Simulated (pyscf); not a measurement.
Optimised with ωB97X-D3(BJ)/def2-SVP in PySCF.

Question: H₂N–Al(Cl)–Cl + hydrogen (H₂) -> Cl–AlH–Cl + ammonia (NH₃)
Surface: singlet. Broken: Al–N, H–H. Formed: Al–H, H–N. Give ΔE‡ and ΔE from ωB97M-D3(BJ)/def2-TZVP, relative to the separated reactants.

Answer: ΔE‡ = 77.2 kJ/mol, ΔE = +72.7 kJ/mol. Zero-point energy shifts the barrier by +12.9 kJ/mol. It is a four-centre exchange, with an imaginary mode of 1259i cm⁻¹. On the product side the descent ends in an adduct with a Al–N contact, 157.8 kJ/mol under the separated species and 155.4 kJ/mol under the saddle at ωB97X-D3(BJ)/def2-TZVP. What is counted as broken (Al–N) persists as a longer contact in the product adduct; parting that adduct is a step of its own. At the saddle there is also a short Al–H contact that neither side keeps. One saddle was located; it need not be the lowest between these sides.
